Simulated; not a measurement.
Breaking the S1–O2 bond in SO (multiplicity 3 held). Energies count from the point at 1.490 Å.


Unrestricted levels (U-) break spin symmetry where that is lower. Active spaces are followed from rest. Full CI gives the lowest state of the spin. Levels need not reach the same state.

Correlated levels freeze the cores.

Run with Gaussian orbitals.

```json
[
 {"level": "U-HF/6-31G", "energy at R = 5.960 Å (kcal/mol)": "5.70"},
 {"level": "U-MP2/6-31G", "energy at R = 5.960 Å (kcal/mol)": "72.23"},
 {"level": "U-SCS-MP2/6-31G", "energy at R = 5.960 Å (kcal/mol)": "63.31"},
 {"level": "U-CCSD(T)/6-31G", "energy at R = 5.960 Å (kcal/mol)": "50.21"},
 {"level": "CASSCF(12,8)/6-31G", "energy at R = 5.960 Å (kcal/mol)": "(withheld)"},
 {"level": "SC-NEVPT2 on CASSCF(12,8)/6-31G", "energy at R = 5.960 Å (kcal/mol)": "(withheld)"},
 {"level": "FIC-MRCISD on CASSCF(12,8)/6-31G", "energy at R = 5.960 Å (kcal/mol)": "48.71"},
 {"level": "FIC-MRCISD+Q on CASSCF(12,8)/6-31G", "energy at R = 5.960 Å (kcal/mol)": "49.59"},
 {"level": "FCI/6-31G", "energy at R = 5.960 Å (kcal/mol)": "51.00"}
]
```

Complete the blanks.


- CASSCF(12,8)/6-31G, energy at R = 5.960 Å (kcal/mol): 34.95
- SC-NEVPT2 on CASSCF(12,8)/6-31G, energy at R = 5.960 Å (kcal/mol): 53.54

Doubts at one or more of the structures used: a spin-contaminated determinant (U-HF/6-31G, U-MP2/6-31G, U-SCS-MP2/6-31G, U-CCSD(T)/6-31G); other coupled-cluster roots lie near (U-CCSD(T)/6-31G).
